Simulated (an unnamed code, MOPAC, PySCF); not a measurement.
Dimer: CH4 (SMILES C) (first 5 atoms) with CH4 (SMILES C); geometry from B3LYP-D3(BJ)/def2-TZVP, rigid monomers moved along the line of their centres of mass till C1···C6 is 3.31 Å.
(charge 0, multiplicity 1):
```tsv
atom	x (Å)	y (Å)	z (Å)
C	0.0422	-0.1121	0.0652
H	-0.0644	-1.0933	0.5255
H	0.0789	-0.2194	-1.0181
H	-0.8074	0.5108	0.3411
H	0.9616	0.3540	0.4163
C	-0.0338	0.0897	3.3679
H	-0.2500	1.0531	2.9086
H	-0.7850	-0.6353	3.0579
H	0.9504	-0.2503	3.0487
H	-0.0503	0.1906	4.4522
```

Counterpoise-corrected where a basis set is named; no monomer relaxation. Rows marked so take none.

Correlated levels freeze the cores. CBS: X⁻³ extrapolation of the correlation energy, Hartree–Fock from the larger set. Rows in 6-311+G**, 6-31G*, STO-3G carry no dispersion term and start afresh at each structure (6-31G* with six Cartesian d functions). MP2/6-31G* freezes PySCF's default core. The state that AM1, PM3, PM6, PM7 reach isn't checked; PM7 holds dispersion and hydrogen-bond terms.

The values were computed with the unnamed code; MOPAC for AM1, PM3, PM6, PM7 (differences of heats of formation); PySCF for 6-311+G** rows, 6-31G* rows, STO-3G rows, the dispersion terms. Values without a source in brackets are computed.

Other levels give for the interaction energy: PBE/def2-TZVPPD 0.65; B3LYP/def2-TZVPPD 1.27; B3LYP-D3(BJ)/def2-TZVPPD -0.06; wB97M-V/def2-TZVPPD -0.07; MP2/CBS(aug-cc-pVDZ, aug-cc-pVTZ) + ΔCCSD(T)/aug-cc-pVDZ -0.22 kcal/mol.

Problem. What do these common cheap choices give for the same quantity: AM1, PM3, PM6, PM7, HF/STO-3G (no counterpoise), HF/6-31G* (no counterpoise), B3LYP/6-311+G** (no counterpoise), MP2/6-31G*?

Solution. AM1 0.18; PM3 -0.29; PM6 0.07; PM7 -0.19; HF/STO-3G (no counterpoise) 1.20; HF/6-31G* (no counterpoise) 1.35; B3LYP/6-311+G** (no counterpoise) 1.26; MP2/6-31G* 0.98 kcal/mol. They span -0.29 to 1.35 kcal/mol.
